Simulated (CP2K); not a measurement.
# AlO (oxoaluminum) at PM6

What is the vertical ionisation energy of AlO (oxoaluminum) at PM6? 

Program for the calculation: CP2K 2026.2.

9 further runs of the same task are left out: 6 that didn't finish, 3 set aside as unsound or not needed.

### Step 1. Starting point

AlO: 2 atoms, total charge 0, spin state doublet. SMILES: `[O]=[Al]`. The coordinates come from a PBE0-D4/def2-TZVP relaxation.

Bond lengths: O1–Al2 1.620 Å.

### Step 2. The energy at PM6

The input, mol.inp:

```
&FORCE_EVAL
 METHOD QS
 &DFT
  CHARGE 0
  MULTIPLICITY 2
  SPIN_POLARIZED T
  # Quickstep
  &QS
   METHOD PM6
   EPS_DEFAULT 1.0E-10
   &SE
    &COULOMB
     CUTOFF [angstrom] 50
     RC_RANGE [angstrom] 0
    &END COULOMB
    &EXCHANGE
     CUTOFF [angstrom] 50
     RC_RANGE [angstrom] 0
    &END EXCHANGE
   &END SE
  &END QS
  # isolated system
  &POISSON
   PERIODIC NONE
   POISSON_SOLVER ANALYTIC
  &END POISSON
  &SCF
   SCF_GUESS ATOMIC
   EPS_SCF 1.0E-06
   MAX_SCF 40
   &OT ON
    MINIMIZER DIIS
    PRECONDITIONER FULL_SINGLE_INVERSE
   &END OT
   &OUTER_SCF
    EPS_SCF 1.0E-06
    MAX_SCF 5
   &END OUTER_SCF
  &END SCF
  # extra output
  &PRINT
   &MOMENTS
    PERIODIC F
    REFERENCE COM
    MAX_MOMENT 1
   &END MOMENTS
   &MO_CUBES
    NLUMO 3
    NHOMO -1
    WRITE_CUBE F
   &END MO_CUBES
   &HIRSHFELD OFF
   &END HIRSHFELD
  &END PRINT
 &END DFT
 &SUBSYS
  &CELL
   ABC [angstrom] 8 8 9.6
   PERIODIC NONE
  &END CELL
  &COORD
   O      4.000000     4.000000     3.990055
   Al     4.000000     4.000000     5.609945
  &END COORD
 &END SUBSYS
&END FORCE_EVAL

&GLOBAL
 PROJECT mol
 RUN_TYPE ENERGY
 PRINT_LEVEL MEDIUM
&END GLOBAL
```

The run is started by

```sh
$ OMP_NUM_THREADS=1 cp2k.psmp mol.inp > mol.out
```

Log:

```text
CP2K| version string:                                       CP2K version 2026.2
 CP2K| Input file name                                                   mol.inp

 GLOBAL| Basis set file name                                           BASIS_SET
 GLOBAL| Potential file name                                           POTENTIAL
 GLOBAL| Coordinate file name                                      __STD_INPUT__
 GLOBAL| Method name                                                        CP2K
 GLOBAL| Project name                                                        mol
 GLOBAL| Run type                                                         ENERGY
 GLOBAL| FFT library                                                       FFTW3
 GLOBAL| Diagonalization library                                       ScaLAPACK
 GLOBAL| Global print level                                               MEDIUM
 GLOBAL| Total number of message passing processes                             1
 GLOBAL| Number of threads for this process                                    1
 GLOBAL| CPU model name                                                  UNKNOWN

 CELL| Volume [angstrom^3]:                                           614.400000
 CELL| Vector a [angstrom]:       8.000     0.000     0.000   |a| =     8.000000
 CELL| Vector b [angstrom]:       0.000     8.000     0.000   |b| =     8.000000
 CELL| Vector c [angstrom]:       0.000     0.000     9.600   |c| =     9.600000
 CELL| Angle (b,c), alpha [degree]:                                    90.000000
 CELL| Angle (a,c), beta  [degree]:                                    90.000000
 CELL| Angle (a,b), gamma [degree]:                                    90.000000
 CELL| Numerically orthorhombic:                                             YES
 CELL| Periodicity                                                          NONE

 GENERATE|  Preliminary Number of Bonds generated:                             0
 GENERATE|  Achieved consistency in connectivity generation.

                                   2008 - 2015

 SEMIEMPIRICAL|                             Coulomb Integral cutoff/taper values
 SEMIEMPIRICAL| Cutoff [a.u.]                                             94.486
 SEMIEMPIRICAL| Taper  [a.u.]                                             94.486
 SEMIEMPIRICAL| Range  [a.u.]                                              0.000

 SEMIEMPIRICAL|                            Exchange Integral cutoff/taper values
 SEMIEMPIRICAL| Cutoff [a.u.]                                             94.486
 SEMIEMPIRICAL| Taper  [a.u.]                                             94.486
 SEMIEMPIRICAL| Range  [a.u.]                                              0.000

 ATOMIC KIND INFORMATION

  1. Atomic kind: O                                     Number of atoms:       1

     Orbital Basis Set                                             Oxygen_STO-6G

       Number of orbital shell sets:                                           2
       Number of orbital shells:                                               2
       Number of primitive Cartesian functions:                               12
       Number of Cartesian basis functions:                                    4
       Number of spherical basis functions:                                    4
       Norm type:                                                              2

     AE Potential information for                                         Oxygen
       Gaussian exponent of the core charge distribution:               3.753049
       Electronic configuration (s p d ...):                       2   4   0   0

  2. Atomic kind: Al                                    Number of atoms:       1

     Orbital Basis Set                                          Aluminium_STO-6G

       Number of orbital shell sets:                                           3
       Number of orbital shells:                                               3
       Number of primitive Cartesian functions:                               18
       Number of Cartesian basis functions:                                   10
       Number of spherical basis functions:                                    9
       Norm type:                                                              2

     AE Potential information for                                      Aluminium
       Gaussian exponent of the core charge distribution:               1.436369
       Electronic configuration (s p d ...):                       2   1   0   0

 MOLECULE KIND INFORMATION

 All atoms are their own molecule, skipping detailed information

 TOTAL NUMBERS AND MAXIMUM NUMBERS

  Total number of            - Atomic kinds:                                   2
                             - Atoms:                                          2
                             - Shell sets:                                     5
                             - Shells:                                         5
                             - Primitive Cartesian functions:                 30
                             - Cartesian basis functions:                     14
                             - Spherical basis functions:                     13

  Maximum angular momentum of the orbital basis functions:                     2

 MODULE QUICKSTEP: ATOMIC COORDINATES IN ANGSTROM

   Atom Kind Element         X             Y             Z       Z(eff)     Mass
      1    1 O     8      4.000000      4.000000      3.990055   6.0000  15.9994
      2    2 Al   13      4.000000      4.000000      5.609945   3.0000  26.9815

 SCF PARAMETERS         Density guess:                                    ATOMIC
                        --------------------------------------------------------
                        max_scf:                                              40
                        max_scf_history:                                       0
                        max_diis:                                              4
                        --------------------------------------------------------
                        eps_scf:                                        1.00E-06
                        eps_scf_history:                                0.00E+00
                        eps_diis:                                       0.00E+00
                        eps_eigval:                                     1.00E-05
                        --------------------------------------------------------
                        level_shift [a.u.]:                             0.000000
                        --------------------------------------------------------
                        Outer loop SCF in use
                        No variables optimised in outer loop
                        eps_scf                                         1.00E-06
                        max_scf                                                5
                        No outer loop optimization
                        step_size                                       5.00E-01

 PW_GRID| Information for grid number                                          1
 PW_GRID| Cutoff [a.u.]                                                      1.0
 PW_GRID| spherical cutoff:                                                   NO
 PW_GRID|   Bounds   1             -4       3                Points:           8
 PW_GRID|   Bounds   2             -4       3                Points:           8
 PW_GRID|   Bounds   3             -4       4                Points:           9
 PW_GRID| Volume element (a.u.^3)   7.198         Volume (a.u.^3)      4146.1768
 PW_GRID| Grid span                                                    FULLSPACE

 POISSON| Solver                                                        ANALYTIC
 POISSON| Periodicity                                                       NONE

 Extrapolation method: initial_guess

 Spin 1

 Number of electrons:                                                          5
 Number of occupied orbitals:                                                  5
 Number of molecular orbitals:                                                 5

 Spin 2

 Number of electrons:                                                          4
 Number of occupied orbitals:                                                  4
 Number of molecular orbitals:                                                 4

 Number of orbital functions:                                                 13
 Number of independent orbital functions:                                     13

 SCF WAVEFUNCTION OPTIMIZATION

  ----------------------------------- OT ---------------------------------------
  Minimizer      : DIIS                : direct inversion
                                         in the iterative subspace
                                         using   7 DIIS vectors
                                         safer DIIS on
  Preconditioner : FULL_SINGLE_INVERSE : inversion of
                                         H + eS - 2*(Sc)(c^T*H*c+const)(Sc)^T
  Precond_solver : DEFAULT
  stepsize       :    0.08000000                  energy_gap     :    0.08000000
  eps_taylor     :   0.10000E-15                  max_taylor     :             4
  ----------------------------------- OT ---------------------------------------

  Step     Update method      Time    Convergence         Total energy    Change
  ------------------------------------------------------------------------------
     1 OT DIIS     0.80E-01    0.0     0.26424632       -11.6070417308 -1.16E+01
     2 OT DIIS     0.80E-01    0.0     0.15440388       -12.1332723320 -5.26E-01
     3 OT DIIS     0.80E-01    0.0     0.09021880       -12.3630017756 -2.30E-01
     4 OT DIIS     0.80E-01    0.0     0.07275849       -12.4016866046 -3.87E-02
     5 OT DIIS     0.80E-01    0.0     0.03476892       -12.4908230521 -8.91E-02
     6 OT DIIS     0.80E-01    0.0     0.02373087       -12.4965120274 -5.69E-03
     7 OT DIIS     0.80E-01    0.0     0.01095670       -12.5150911035 -1.86E-02
     8 OT DIIS     0.80E-01    0.0     0.00811363       -12.5175354635 -2.44E-03
     9 OT DIIS     0.80E-01    0.0     0.00607181       -12.5191848775 -1.65E-03
    10 OT DIIS     0.80E-01    0.0     0.00349773       -12.5209111502 -1.73E-03
    11 OT DIIS     0.80E-01    0.0     0.00266180       -12.5211825931 -2.71E-04
    12 OT DIIS     0.80E-01    0.0     0.00185637       -12.5214881436 -3.06E-04
    13 OT DIIS     0.80E-01    0.0     0.00144838       -12.5215995569 -1.11E-04
    14 OT DIIS     0.80E-01    0.0     0.00107157       -12.5216822562 -8.27E-05
    15 OT DIIS     0.80E-01    0.0     0.00077110       -12.5217362513 -5.40E-05
    16 OT DIIS     0.80E-01    0.0     0.00060296       -12.5217609116 -2.47E-05
    17 OT DIIS     0.80E-01    0.0     0.00048389       -12.5217746110 -1.37E-05
    18 OT DIIS     0.80E-01    0.0     0.00042271       -12.5217812910 -6.68E-06
    19 OT DIIS     0.80E-01    0.0     0.00021056       -12.5217956266 -1.43E-05
    20 OT DIIS     0.80E-01    0.0     0.00018728       -12.5217965858 -9.59E-07
    21 OT DIIS     0.80E-01    0.0     0.00010504       -12.5217989733 -2.39E-06
    22 OT DIIS     0.80E-01    0.0     0.00006947       -12.5217994817 -5.08E-07
    23 OT DIIS     0.80E-01    0.0     0.00005481       -12.5217996249 -1.43E-07
    24 OT DIIS     0.80E-01    0.0     0.00003795       -12.5217997345 -1.10E-07
    25 OT DIIS     0.80E-01    0.0     0.00002653       -12.5217998000 -6.55E-08
    26 OT DIIS     0.80E-01    0.0     0.00001929       -12.5217998277 -2.76E-08
    27 OT DIIS     0.80E-01    0.0     0.00001614       -12.5217998381 -1.04E-08
    28 OT DIIS     0.80E-01    0.0     0.00001301       -12.5217998470 -8.91E-09
    29 OT DIIS     0.80E-01    0.0     0.00001128       -12.5217998523 -5.34E-09
    30 OT DIIS     0.80E-01    0.0     0.00000601       -12.5217998631 -1.08E-08
    31 OT DIIS     0.80E-01    0.0     0.00000443       -12.5217998654 -2.22E-09
    32 OT DIIS     0.80E-01    0.0     0.00000355       -12.5217998661 -7.34E-10
    33 OT DIIS     0.80E-01    0.0     0.00000240       -12.5217998668 -7.09E-10
    34 OT DIIS     0.80E-01    0.0     0.00000186       -12.5217998671 -2.68E-10
    35 OT DIIS     0.80E-01    0.0     0.00000148       -12.5217998672 -1.28E-10
    36 OT DIIS     0.80E-01    0.0     0.00000116       -12.5217998673 -8.27E-11
    37 OT DIIS     0.80E-01    0.0     0.00000099       -12.5217998673 -3.22E-11

  *** SCF run converged in    37 steps ***

  Core-core repulsion energy [eV]:                            120.37517967470592
  Core Hamiltonian energy [eV]:                              -580.76835829761626
  Two-electron integral energy [eV]:                          239.31535171705551
  Electronic energy [eV]:                                    -461.11068243908846

  Total energy [eV]:                                         -340.73550276438255

  Atomic reference energy [eV]:                               341.21897785264872
  Heat of formation [kcal/mol]:                                11.14920128184272

  outer SCF iter =    1 RMS gradient =   0.99E-06 energy =        -12.5217998673
  outer SCF loop converged in   1 iterations or   37 steps

 POPULATION ANALYSIS

 # Atom  Element  Kind  Atomic population (alpha,beta)   Net charge  Spin moment
      1     O        1           3.469950     3.097843    -0.567794     0.372107
      2     Al       2           1.530050     0.902157     0.567794     0.627893
 # Total charge and spin         5.000000     4.000000    -0.000000

 SE_DIPOLE| Dipole type                                             non-periodic
 SE_DIPOLE| Moment [a.u.]          -0.00001402       0.00001275      -1.77092435
 SE_DIPOLE| Moment [Debye]         -0.00003563       0.00003242      -4.50124030
 SE_DIPOLE| Derivative [a.u.]       0.00000000       0.00000000       0.00000000

 *** WARNING in qs_scf_post_se.F:140 :: Printing of MO cube files not ***
 *** implemented for Semi-Empirical method.                           ***

 ENERGY| Total FORCE_EVAL ( QS ) energy [hartree]            -12.521799867311266

 MEMORY| Estimated peak process memory [MiB]                                 139

 -------------------------------------------------------------------------------
 ----                             MULTIGRID INFO                            ----
 -------------------------------------------------------------------------------
 total grid count     :           930              cutoff [a.u.]            1.00

 -------------------------------------------------------------------------------
 -                                                                             -
 -                                T I M I N G                                  -
 -                                                                             -
 -------------------------------------------------------------------------------
 SUBROUTINE                       CALLS  ASD         SELF TIME        TOTAL TIME
                                MAXIMUM       AVERAGE  MAXIMUM  AVERAGE  MAXIMUM
 CP2K                                 1  1.0    0.002    0.002    0.392    0.392
 qs_energies                          1  2.0    0.000    0.000    0.386    0.386
 scf_env_do_scf                       1  3.0    0.000    0.000    0.384    0.384
 scf_env_do_scf_inner_loop           37  4.0    0.002    0.002    0.377    0.377
 qs_scf_new_mos                      37  5.0    0.000    0.000    0.350    0.350
 qs_scf_loop_do_ot                   37  6.0    0.000    0.000    0.349    0.349
 ot_scf_mini                         37  7.0    0.000    0.000    0.334    0.334
 dbcsr_multiply_generic            1558 10.2    0.020    0.020    0.304    0.304
 ot_mini                             37  8.0    0.000    0.000    0.230    0.230
 qs_ot_get_derivative                74  9.0    0.000    0.000    0.194    0.194
 qs_ot_get_derivative_diag           72 10.0    0.001    0.001    0.148    0.148
 make_m2s                          3116 11.2    0.010    0.010    0.129    0.129
 multiply_cannon                   1558 11.2    0.051    0.051    0.081    0.081
 qs_ot_get_p                         76  7.9    0.000    0.000    0.074    0.074
 make_images                       3116 12.2    0.025    0.025    0.069    0.069
 -------------------------------------------------------------------------------

 -------------------------------------------------------------------------------
```

It took 0.58 s on 1 thread of Arm Neoverse V2, shared host.

[end of part 1 of 2]
